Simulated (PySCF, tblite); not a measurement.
# C₄H₁₀O: deprotonation, part 2 of 4

tblite 0.8.0 and PySCF 2.14.0. Atoms count from 0. Earlier steps stand in the parts before.

## 11. Single point (C4H9O−): PBE0-D3(BJ)/ma-def2-TZVP in N,N-dimethylformamide

Geometry: PBE0-D3(BJ)/ma-def2-SVP.

Job settings and geometry (Å):

```
{"job": {"kind": "sp", "xc": "PBE0", "basis": "ma-def2-TZVP", "d3": "d3bj", "grid": 2, "solvent": "N,N-dimethylformamide"}, "charge": -1, "multiplicity": 1}
C     -0.277841    -1.264493    -0.641995
C     -0.166782    -0.018582     0.291276
C     -0.470802     1.234430    -0.588010
C      1.327404     0.086732     0.729850
O     -0.988415    -0.104437     1.337178
H      0.387776    -1.232773    -1.528322
H     -0.042752    -2.168086    -0.054134
H     -1.322299    -1.355291    -0.985727
H     -0.375940     2.137129     0.039237
H      0.188777     1.344406    -1.472629
H     -1.517829     1.178018    -0.931298
H      2.046842     0.158401    -0.110974
H      1.579674    -0.798708     1.337836
H      1.444920     0.975120     1.373492
```

The program printed:

```text
final grid: 104392 points
cycle   1  E = -232.9845067410  dE = -5.067e-03  |g| = 9.177e-02  |ddm| = 1.065e+00
cycle   2  E = -232.9805326389  dE =  3.974e-03  |g| = 1.761e-01  |ddm| = 2.561e-01
cycle   3  E = -232.9865300480  dE = -5.997e-03  |g| = 1.068e-02  |ddm| = 1.639e-01
cycle   4  E = -232.9865547427  dE = -2.469e-05  |g| = 5.849e-03  |ddm| = 1.727e-02
cycle   5  E = -232.9865622218  dE = -7.479e-06  |g| = 8.270e-04  |ddm| = 8.068e-03
cycle   6  E = -232.9865624522  dE = -2.304e-07  |g| = 2.405e-04  |ddm| = 3.537e-03
cycle   7  E = -232.9865624651  dE = -1.288e-08  |g| = 7.247e-05  |ddm| = 2.283e-04
cycle   8  E = -232.9865624663  dE = -1.255e-09  |g| = 1.280e-05  |ddm| = 8.355e-05
converged SCF energy = -232.9865624663
```

Wall time 9.6 s (1 thread of Arm Neoverse V2, shared host); peak memory 0.76 GiB.

## 12. Deprotonation: PBE0-D3(BJ)/ma-def2-TZVP

This step combines the energies above: geometries from PBE0-D3(BJ)/ma-def2-SVP, zero-point and thermal terms from GFN2-xTB.

Job settings and geometry (Å):

```
{"job": {"kind": "ac", "geom": {"xc": "PBE0", "basis": "ma-def2-SVP", "d3": "d3bj", "grid": 1}, "level": {"xc": "PBE0", "basis": "ma-def2-TZVP", "d3": "d3bj", "solvents": ["N,N-dimethylformamide"]}}, "charge": 0, "multiplicity": 1}
C     -0.285410    -1.264851    -0.636155
C     -0.106162    -0.012268     0.219390
C     -0.478944     1.238387    -0.574605
C      1.321821     0.084470     0.736391
O     -0.922630    -0.104501     1.382032
H      0.368009    -1.242130    -1.521897
H     -0.046656    -2.164464    -0.049376
H     -1.325686    -1.352749    -0.991661
H     -0.374873     2.135203     0.054268
H      0.163581     1.356980    -1.460712
H     -1.523078     1.184127    -0.925582
H      2.036476     0.156189    -0.096850
H      1.570278    -0.803148     1.336878
H      1.436934     0.972631     1.375211
H     -1.843430    -0.167328     1.107123
```

Output (the driver's rows laid out field by field):

```text
deprotonation site by site, PBE0-D3(BJ)/ma-def2-TZVP // PBE0-D3(BJ)/ma-def2-SVP

row 1
  formula                 C4H9O
  charge                  -1
  multiplicity            1
  smiles                  CC(C)(C)[O-]
  kept                    yes
  pieces                  1
  point_group             C3v
  atom                    4
  element                 O
  electronic              1608.46
  enthalpy                1575.61
  free_energy             1547.5
  solution                N,N-dimethylformamide 1298.39
  share_gas               1.0
  share_solution          N,N-dimethylformamide 1.0
```

It took 73 s on 1 thread of Arm Neoverse V2, shared host; peak memory 0.76 GiB.

Energy needed to remove a proton (kJ/mol, gas phase, 298 K for the thermal columns):

```tsv
site	product	electronic	enthalpy	free energy
O4	CC(C)(C)[O-]	1608.5	1575.6	1547.5
```

Free energies in a continuum (kJ/mol, same sign; the bare proton is left unsolvated, so these are no solution acidities or basicities): N,N-dimethylformamide: O4 1298.4.

## 13. Single point (C4H10O): TPSSh-D3(BJ)/ma-def2-TZVP

Geometry: PBE0-D3(BJ)/ma-def2-SVP.

Settings changed since step 12:

```diff
@@ -1,2 +1,2 @@
-{"job": {"kind": "ac", "geom": {"xc": "PBE0", "basis": "ma-def2-SVP", "d3": "d3bj", "grid": 1}, "level": {"xc": "PBE0", "basis": "ma-def2-TZVP", "d3": "d3bj", "solvents": ["N,N-dimethylformamide"]}}, "charge": 0, "multiplicity": 1}
+{"job": {"kind": "sp", "xc": "TPSSh", "basis": "ma-def2-TZVP", "d3": "d3bj", "grid": 3}, "charge": 0, "multiplicity": 1}
 C     -0.285410    -1.264851    -0.636155
```

The program printed:

```text
coarse grid: 50624 points
cycle   1  E = -233.6642034888  dE =  2.355e-01  |g| = 7.871e-01  |ddm| = 2.573e+00
cycle   2  E = -233.4515032748  dE =  2.127e-01  |g| = 1.299e+00  |ddm| = 3.196e+00
cycle   3  E = -233.7842211069  dE = -3.327e-01  |g| = 1.685e-01  |ddm| = 2.728e+00
cycle   4  E = -233.7895911701  dE = -5.370e-03  |g| = 4.955e-02  |ddm| = 1.500e-01
cycle   5  E = -233.7901513543  dE = -5.602e-04  |g| = 8.724e-03  |ddm| = 4.663e-02
cycle   6  E = -233.7901653306  dE = -1.398e-05  |g| = 4.013e-03  |ddm| = 1.069e-02
cycle   7  E = -233.7901688804  dE = -3.550e-06  |g| = 5.138e-04  |ddm| = 3.070e-03
final grid: 168640 points
cycle   8  E = -233.7902450659  dE = -2.523e-07  |g| = 6.572e-04  |ddm| = 1.241e-02
cycle   9  E = -233.7902449543  dE =  1.116e-07  |g| = 9.796e-04  |ddm| = 1.844e-03
cycle  10  E = -233.7902451624  dE = -2.081e-07  |g| = 8.296e-05  |ddm| = 9.745e-04
cycle  11  E = -233.7902451634  dE = -1.073e-09  |g| = 2.784e-05  |ddm| = 7.995e-05
converged SCF energy = -233.7902451634
```

It took 23 s on 1 thread of Arm Neoverse V2, shared host; peak memory 0.73 GiB.

## 14. Single point (C₄H₉O−): TPSSh-D3(BJ)/ma-def2-TZVP

Geometry: PBE0-D3(BJ)/ma-def2-SVP.

Job settings and geometry (Å):

```
{"job": {"kind": "sp", "xc": "TPSSh", "basis": "ma-def2-TZVP", "d3": "d3bj", "grid": 3}, "charge": -1, "multiplicity": 1}
C     -0.277841    -1.264493    -0.641995
C     -0.166782    -0.018582     0.291276
C     -0.470802     1.234430    -0.588010
C      1.327404     0.086732     0.729850
O     -0.988415    -0.104437     1.337178
H      0.387776    -1.232773    -1.528322
H     -0.042752    -2.168086    -0.054134
H     -1.322299    -1.355291    -0.985727
H     -0.375940     2.137129     0.039237
H      0.188777     1.344406    -1.472629
H     -1.517829     1.178018    -0.931298
H      2.046842     0.158401    -0.110974
H      1.579674    -0.798708     1.337836
H      1.444920     0.975120     1.373492
```

The program printed:

```text
coarse grid: 48152 points
cycle   1  E = -232.8895104764  dE =  2.822e-01  |g| = 1.110e+00  |ddm| = 2.540e+00
cycle   2  E = -223.3081336694  dE =  9.581e+00  |g| = 3.488e+00  |ddm| = 3.618e+03
cycle   3  E = -232.9834350466  dE = -9.675e+00  |g| = 8.566e-01  |ddm| = 3.618e+03
cycle   4  E = -233.1175727119  dE = -1.341e-01  |g| = 4.678e-01  |ddm| = 6.235e-01
cycle   5  E = -233.1777222774  dE = -6.015e-02  |g| = 7.098e-02  |ddm| = 1.301e+00
cycle   6  E = -233.1784735587  dE = -7.513e-04  |g| = 3.127e-02  |ddm| = 2.895e-01
cycle   7  E = -233.1786626989  dE = -1.891e-04  |g| = 8.577e-03  |ddm| = 1.250e-01
cycle   8  E = -233.1786746390  dE = -1.194e-05  |g| = 3.949e-03  |ddm| = 2.944e-02
cycle   9  E = -233.1786777692  dE = -3.130e-06  |g| = 5.080e-04  |ddm| = 6.752e-03
final grid: 158832 points
cycle  10  E = -233.1787645174  dE = -1.961e-07  |g| = 6.955e-04  |ddm| = 2.831e-02
cycle  11  E = -233.1787642983  dE =  2.191e-07  |g| = 1.282e-03  |ddm| = 2.921e-03
cycle  12  E = -233.1787646121  dE = -3.137e-07  |g| = 2.356e-04  |ddm| = 2.062e-03
cycle  13  E = -233.1787646232  dE = -1.111e-08  |g| = 5.352e-05  |ddm| = 8.477e-04
cycle  14  E = -233.1787646239  dE = -7.070e-10  |g| = 1.000e-05  |ddm| = 1.675e-04
converged SCF energy = -233.1787646239
```

It took 26 s on 1 thread of Arm Neoverse V2, shared host; peak memory 0.72 GiB.

## 15. Deprotonation: TPSSh-D3(BJ)/ma-def2-TZVP

This step combines the energies above: geometries from PBE0-D3(BJ)/ma-def2-SVP, zero-point and thermal terms from GFN2-xTB.

Job settings and geometry (Å):

```
{"job": {"kind": "ac", "geom": {"xc": "PBE0", "basis": "ma-def2-SVP", "d3": "d3bj", "grid": 1}, "level": {"xc": "TPSSh", "basis": "ma-def2-TZVP", "d3": "d3bj", "grid": 3}}, "charge": 0, "multiplicity": 1}
C     -0.285410    -1.264851    -0.636155
C     -0.106162    -0.012268     0.219390
C     -0.478944     1.238387    -0.574605
C      1.321821     0.084470     0.736391
O     -0.922630    -0.104501     1.382032
H      0.368009    -1.242130    -1.521897
H     -0.046656    -2.164464    -0.049376
H     -1.325686    -1.352749    -0.991661
H     -0.374873     2.135203     0.054268
H      0.163581     1.356980    -1.460712
H     -1.523078     1.184127    -0.925582
H      2.036476     0.156189    -0.096850
H      1.570278    -0.803148     1.336878
H      1.436934     0.972631     1.375211
H     -1.843430    -0.167328     1.107123
```

Output (the driver's rows laid out field by field):

```text
deprotonation site by site, TPSSh-D3(BJ)/ma-def2-TZVP // PBE0-D3(BJ)/ma-def2-SVP

row 1
  formula                 C4H9O
  charge                  -1
  multiplicity            1
  smiles                  CC(C)(C)[O-]
  kept                    yes
  pieces                  1
  point_group             C3v
  atom                    4
  element                 O
  electronic              1605.44
  enthalpy                1572.59
  free_energy             1544.49
  share_gas               1.0
```

It took 49 s on 1 thread of Arm Neoverse V2, shared host; peak memory 0.72 GiB.

Energy needed to remove a proton (kJ/mol, gas phase, 298 K for the thermal columns):

```tsv
site	product	electronic	enthalpy	free energy
O4	CC(C)(C)[O-]	1605.4	1572.6	1544.5
```

## 16. Single point (C₄H₁₀O): PBE0-D3(BJ)/pcseg-1

Geometry: PBE0-D3(BJ)/ma-def2-SVP.

Settings changed since step 15:

```diff
@@ -1,2 +1,2 @@
-{"job": {"kind": "ac", "geom": {"xc": "PBE0", "basis": "ma-def2-SVP", "d3": "d3bj", "grid": 1}, "level": {"xc": "TPSSh", "basis": "ma-def2-TZVP", "d3": "d3bj", "grid": 3}}, "charge": 0, "multiplicity": 1}
+{"job": {"kind": "sp", "xc": "PBE0", "basis": "pcseg-1", "d3": "d3bj", "grid": 2}, "charge": 0, "multiplicity": 1}
 C     -0.285410    -1.264851    -0.636155
```

The program printed:

```text
coarse grid: 11632 points
cycle   1  E = -233.2340034841  dE =  3.228e-01  |g| = 6.273e-01  |ddm| = 3.391e+00
cycle   2  E = -233.1801019902  dE =  5.390e-02  |g| = 8.348e-01  |ddm| = 1.340e+00
cycle   3  E = -233.3165065824  dE = -1.364e-01  |g| = 8.022e-02  |ddm| = 8.196e-01
cycle   4  E = -233.3177350904  dE = -1.229e-03  |g| = 2.619e-02  |ddm| = 8.451e-02
cycle   5  E = -233.3178972239  dE = -1.621e-04  |g| = 3.498e-03  |ddm| = 2.666e-02
cycle   6  E = -233.3178994780  dE = -2.254e-06  |g| = 1.461e-03  |ddm| = 4.649e-03
final grid: 109760 points
cycle   7  E = -233.3594681444  dE = -2.706e-05  |g| = 1.048e-02  |ddm| = 2.766e-02
cycle   8  E = -233.3594477219  dE =  2.042e-05  |g| = 1.443e-02  |ddm| = 2.136e-02
cycle   9  E = -233.3594938019  dE = -4.608e-05  |g| = 1.067e-03  |ddm| = 1.231e-02
cycle  10  E = -233.3594940356  dE = -2.337e-07  |g| = 1.876e-04  |ddm| = 1.076e-03
cycle  11  E = -233.3594940424  dE = -6.817e-09  |g| = 4.627e-05  |ddm| = 2.150e-04
converged SCF energy = -233.3594940424
```

Wall time 3.1 s (1 thread of Arm Neoverse V2, shared host); peak memory 0.55 GiB.

## 17. Single point (C₄H₉O−): PBE0-D3(BJ)/pcseg-1

Geometry: PBE0-D3(BJ)/ma-def2-SVP.

Job settings and geometry (Å):

```
{"job": {"kind": "sp", "xc": "PBE0", "basis": "pcseg-1", "d3": "d3bj", "grid": 2}, "charge": -1, "multiplicity": 1}
C     -0.277841    -1.264493    -0.641995
C     -0.166782    -0.018582     0.291276
C     -0.470802     1.234430    -0.588010
C      1.327404     0.086732     0.729850
O     -0.988415    -0.104437     1.337178
H      0.387776    -1.232773    -1.528322
H     -0.042752    -2.168086    -0.054134
H     -1.322299    -1.355291    -0.985727
H     -0.375940     2.137129     0.039237
H      0.188777     1.344406    -1.472629
H     -1.517829     1.178018    -0.931298
H      2.046842     0.158401    -0.110974
H      1.579674    -0.798708     1.337836
H      1.444920     0.975120     1.373492
```

The program printed:

```text
coarse grid: 11016 points
cycle   1  E = -232.4819388864  dE =  3.222e-01  |g| = 9.539e-01  |ddm| = 3.336e+00
cycle   2  E = -229.0983410065  dE =  3.384e+00  |g| = 3.092e+00  |ddm| = 1.829e+01
cycle   3  E = -232.6434930926  dE = -3.545e+00  |g| = 4.416e-01  |ddm| = 1.811e+01
cycle   4  E = -232.6871849039  dE = -4.369e-02  |g| = 1.873e-01  |ddm| = 8.416e-01
cycle   5  E = -232.6962844211  dE = -9.100e-03  |g| = 3.672e-02  |ddm| = 3.008e-01
cycle   6  E = -232.6965297706  dE = -2.453e-04  |g| = 1.737e-02  |ddm| = 5.469e-02
cycle   7  E = -232.6965931122  dE = -6.334e-05  |g| = 3.339e-03  |ddm| = 1.913e-02
cycle   8  E = -232.6965958653  dE = -2.753e-06  |g| = 4.315e-04  |ddm| = 4.438e-03
final grid: 104392 points
cycle   9  E = -232.7392098440  dE = -1.739e-05  |g| = 1.056e-02  |ddm| = 2.472e-02
cycle  10  E = -232.7391682294  dE =  4.161e-05  |g| = 1.781e-02  |ddm| = 3.582e-02
cycle  11  E = -232.7392336018  dE = -6.537e-05  |g| = 1.588e-03  |ddm| = 2.676e-02
cycle  12  E = -232.7392341860  dE = -5.841e-07  |g| = 1.605e-04  |ddm| = 3.182e-03
cycle  13  E = -232.7392341917  dE = -5.759e-09  |g| = 6.867e-05  |ddm| = 3.269e-04
converged SCF energy = -232.7392341917
```

Wall time 2.9 s (1 thread of Arm Neoverse V2, shared host); peak memory 0.55 GiB.

## 18. Deprotonation: PBE0-D3(BJ)/pcseg-1

This step combines the energies above: geometries from PBE0-D3(BJ)/ma-def2-SVP, zero-point and thermal terms from GFN2-xTB.

Job settings and geometry (Å):

```
{"job": {"kind": "ac", "geom": {"xc": "PBE0", "basis": "ma-def2-SVP", "d3": "d3bj", "grid": 1}, "level": {"xc": "PBE0", "basis": "pcseg-1", "d3": "d3bj"}}, "charge": 0, "multiplicity": 1}
C     -0.285410    -1.264851    -0.636155
C     -0.106162    -0.012268     0.219390
C     -0.478944     1.238387    -0.574605
C      1.321821     0.084470     0.736391
O     -0.922630    -0.104501     1.382032
H      0.368009    -1.242130    -1.521897
H     -0.046656    -2.164464    -0.049376
H     -1.325686    -1.352749    -0.991661
H     -0.374873     2.135203     0.054268
H      0.163581     1.356980    -1.460712
H     -1.523078     1.184127    -0.925582
H      2.036476     0.156189    -0.096850
H      1.570278    -0.803148     1.336878
H      1.436934     0.972631     1.375211
H     -1.843430    -0.167328     1.107123
```

Output (the driver's rows laid out field by field):

```text
deprotonation site by site, PBE0-D3(BJ)/pcseg-1 // PBE0-D3(BJ)/ma-def2-SVP

row 1
  formula                 C4H9O
  charge                  -1
  multiplicity            1
  smiles                  CC(C)(C)[O-]
  kept                    yes
  pieces                  1
  point_group             C3v
  atom                    4
  element                 O
  electronic              1628.49
  enthalpy                1595.64
  free_energy             1567.54
  share_gas               1.0
```

It took 6.1 s on 1 thread of Arm Neoverse V2, shared host; peak memory 0.55 GiB.

Energy needed to remove a proton (kJ/mol, gas phase, 298 K for the thermal columns):

```tsv
site	product	electronic	enthalpy	free energy
O4	CC(C)(C)[O-]	1628.5	1595.6	1567.5
```

## 19. Single point (C4H10O): M06-2X/ma-def2-TZVP

Geometry: PBE0-D3(BJ)/ma-def2-SVP.

Settings changed since step 18:

```diff
@@ -1,2 +1,2 @@
-{"job": {"kind": "ac", "geom": {"xc": "PBE0", "basis": "ma-def2-SVP", "d3": "d3bj", "grid": 1}, "level": {"xc": "PBE0", "basis": "pcseg-1", "d3": "d3bj"}}, "charge": 0, "multiplicity": 1}
+{"job": {"kind": "sp", "xc": "M06-2X", "basis": "ma-def2-TZVP", "grid": 3}, "charge": 0, "multiplicity": 1}
 C     -0.285410    -1.264851    -0.636155
```

The program printed:

```text
coarse grid: 50624 points
cycle   1  E = -233.5741954491  dE =  5.260e-01  |g| = 6.164e-01  |ddm| = 2.550e+00
cycle   2  E = -233.5657572719  dE =  8.438e-03  |g| = 7.031e-01  |ddm| = 1.384e+00
cycle   3  E = -233.6507433833  dE = -8.499e-02  |g| = 6.966e-02  |ddm| = 7.575e-01
cycle   4  E = -233.6515093578  dE = -7.660e-04  |g| = 3.035e-02  |ddm| = 7.656e-02
cycle   5  E = -233.6517197007  dE = -2.103e-04  |g| = 3.868e-03  |ddm| = 2.792e-02
cycle   6  E = -233.6517231755  dE = -3.475e-06  |g| = 7.254e-04  |ddm| = 5.803e-03
final grid: 168640 points
cycle   7  E = -233.6530052706  dE = -7.638e-06  |g| = 1.072e-03  |ddm| = 2.070e-02
cycle   8  E = -233.6530054535  dE = -1.829e-07  |g| = 7.960e-04  |ddm| = 2.524e-03
cycle   9  E = -233.6530055944  dE = -1.409e-07  |g| = 9.905e-05  |ddm| = 6.310e-04
cycle  10  E = -233.6530055978  dE = -3.414e-09  |g| = 2.555e-05  |ddm| = 2.559e-04
converged SCF energy = -233.6530055978
```

Run time: 22 s. Hardware: 1 thread of Arm Neoverse V2, shared host; peak memory 0.73 GiB.

## 20. Single point (C₄H₉O−): M06-2X/ma-def2-TZVP

Geometry: PBE0-D3(BJ)/ma-def2-SVP.

Job settings and geometry (Å):

```
{"job": {"kind": "sp", "xc": "M06-2X", "basis": "ma-def2-TZVP", "grid": 3}, "charge": -1, "multiplicity": 1}
C     -0.277841    -1.264493    -0.641995
C     -0.166782    -0.018582     0.291276
C     -0.470802     1.234430    -0.588010
C      1.327404     0.086732     0.729850
O     -0.988415    -0.104437     1.337178
H      0.387776    -1.232773    -1.528322
H     -0.042752    -2.168086    -0.054134
H     -1.322299    -1.355291    -0.985727
H     -0.375940     2.137129     0.039237
H      0.188777     1.344406    -1.472629
H     -1.517829     1.178018    -0.931298
H      2.046842     0.158401    -0.110974
H      1.579674    -0.798708     1.337836
H      1.444920     0.975120     1.373492
```

The program printed:

```text
coarse grid: 48152 points
cycle   1  E = -232.8368713508  dE =  4.705e-01  |g| = 9.378e-01  |ddm| = 2.522e+00
cycle   2  E = -228.4008913581  dE =  4.436e+00  |g| = 2.943e+00  |ddm| = 4.021e+03
cycle   3  E = -232.9538821777  dE = -4.553e+00  |g| = 5.724e-01  |ddm| = 4.021e+03
cycle   4  E = -233.0152780907  dE = -6.140e-02  |g| = 3.165e-01  |ddm| = 4.435e-01
cycle   5  E = -233.0395689446  dE = -2.429e-02  |g| = 4.384e-02  |ddm| = 5.712e-01
cycle   6  E = -233.0401090964  dE = -5.402e-04  |g| = 1.868e-02  |ddm| = 2.133e-01
cycle   7  E = -233.0401857195  dE = -7.662e-05  |g| = 8.235e-03  |ddm| = 3.284e-02
cycle   8  E = -233.0401988595  dE = -1.314e-05  |g| = 1.643e-03  |ddm| = 1.146e-02
cycle   9  E = -233.0401995034  dE = -6.439e-07  |g| = 8.427e-04  |ddm| = 5.544e-03
final grid: 158832 points
cycle  10  E = -233.0415195374  dE = -7.967e-06  |g| = 2.617e-03  |ddm| = 2.910e-02
cycle  11  E = -233.0415186121  dE =  9.253e-07  |g| = 3.564e-03  |ddm| = 9.456e-03
cycle  12  E = -233.0415211860  dE = -2.574e-06  |g| = 3.405e-04  |ddm| = 5.060e-03
cycle  13  E = -233.0415212068  dE = -2.077e-08  |g| = 1.841e-04  |ddm| = 5.658e-04
cycle  14  E = -233.0415212144  dE = -7.599e-09  |g| = 2.643e-05  |ddm| = 3.635e-04
converged SCF energy = -233.0415212144
```

Wall time 25 s (1 thread of Arm Neoverse V2, shared host); peak memory 0.72 GiB.

(Continued in part 3 of 4.)
